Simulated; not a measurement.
Species: SiH$_{2}$, net charge 0, triplet state. 
Structure (B3LYP-D3(BJ)/def2-TZVP minimum search):
SMILES: [SiH2]
```xyz
3

Si     0.0022    -0.0010     0.0949
H      0.0026     1.2826    -0.6513
H     -0.0339    -1.2684    -0.6777
```
Charge 0, spin multiplicity 3.

Wanted: vertical electron affinity (to the doublet state of charge -1; a negative value means that the extra electron is unbound and the number depends on the basis; each state is the SCF solution reached for its spin), in eV. Frozen core in correlated methods unless marked; unrestricted references for open shells; no spin-orbit coupling. No relativistic terms. Anions need diffuse functions: plain sets have none, and the def2-D sets add few, on some elements no p functions. CBS marks a two-point X^-3 extrapolation of the correlation energy; Hartree-Fock from the larger set. The bracket is a focal-point correction in the basis named.

```
level                                                        program  vertical electron affinity (eV)
-----------------------------------------------------------  -------  -------------------------------
wB97M-V/def2-TZVPD                                           unnamed                             1.45
RI-MP2/aug-cc-pV(Q+d)Z                                       unnamed                             1.39
RI-MP2/def2-TZVPPD                                           unnamed                             1.17
SCS-MP2/aug-cc-pV(T+d)Z                                      unnamed                             1.42
CCSD(T)/def2-QZVPPD                                          unnamed                             1.47
RI-MP2/CBS(def2-TZVPPD,def2-QZVPPD)+[CCSD(T)-MP2]/def2-SVPD  unnamed                             1.54
CCSD(T)/CBS(aug-cc-pV(T+d)Z,aug-cc-pV(Q+d)Z)                 unnamed                             1.56
```
